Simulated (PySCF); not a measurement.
Isomers of C3H3ClO2, mass 105.982 u with the commonest isotopes. Method used: PySCF, PBE0-D3(BJ)/def2-SVP geometry optimisation, gas phase. One conformer each, none proved a minimum here; rigid rotors.

Question: Order these by rotational constant A, smallest first.
A. `[CH2:1]=[C:2]([Cl:3])[C:4](=[O:5])[OH:6]` with C1–C2–C4–O5 180°, C2–C4–O6–H 180° (2-chloroacrylic acid)
B. `[O:1]=[C:2]([OH:3])/[CH:4]=[CH:5]\[Cl:6]` with O1–C2–O3–H 0°, O1–C2–C4–C5 175°
C. `[CH3:1][O:2][C:3]([Cl:4])=[C:5]=[O:6]` with C1–O2–C3–Cl4 -73°

Answer: C (3297 MHz), A (4926 MHz), B (7403 MHz).

Question: Order these by rotational constant B, largest first.
A. `[O:1]=[C:2]([OH:3])/[CH:4]=[CH:5]\[Cl:6]` with O1–C2–O3–H 0°, O1–C2–C4–C5 175°
B. `[CH3:1][O:2][C:3]([Cl:4])=[C:5]=[O:6]` with C1–O2–C3–Cl4 -73°
C. `[CH2:1]=[C:2]([Cl:3])[C:4](=[O:5])[OH:6]` with C1–C2–C4–O5 180°, C2–C4–O6–H 180° (2-chloroacrylic acid)

Answer: B (2565 MHz), C (2384 MHz), A (1732 MHz).

Question: Order these by rotational constant C, smallest first.
A. `[O:1]=[C:2]([OH:3])/[CH:4]=[CH:5]\[Cl:6]` with O1–C2–O3–H 0°, O1–C2–C4–C5 175°
B. `[CH3:1][O:2][C:3]([Cl:4])=[C:5]=[O:6]` with C1–O2–C3–Cl4 -73°
C. `[CH2:1]=[C:2]([Cl:3])[C:4](=[O:5])[OH:6]` with C1–C2–C4–O5 180°, C2–C4–O6–H 180°

Answer: A (1405 MHz), B (1537 MHz), C (1606 MHz).

| SMILES | point group | Ia (u·Å²) | Ib (u·Å²) | Ic (u·Å²) | κ | μa (D) | μb (D) | μc (D) |
| --- | --- | --- | --- | --- | --- | --- | --- | --- |
| C=C(Cl)C(=O)O | Cs | 102.60 | 212.01 | 314.61 | -0.53 | 1.43 | 2.38 | 0.01 |
| COC(Cl)=C=O | C1 | 153.27 | 197.04 | 328.91 | 0.17 | 1.48 | 0.98 | 1.07 |
| O=C(O)/C=C\Cl | near Cs | 68.26 | 291.85 | 359.79 | -0.89 | 1.41 | 0.22 | 0.09 |

Timing: 3 timed runs behind this (PBE0-D3(BJ)/def2-SVP geometry optimisation; inputs of 9 atoms) needed 23 to 33 s of wall time each, on one thread of AMD EPYC 9R14 or Arm Neoverse V2 (where recorded). Some hosts were shared, so the times are rough.
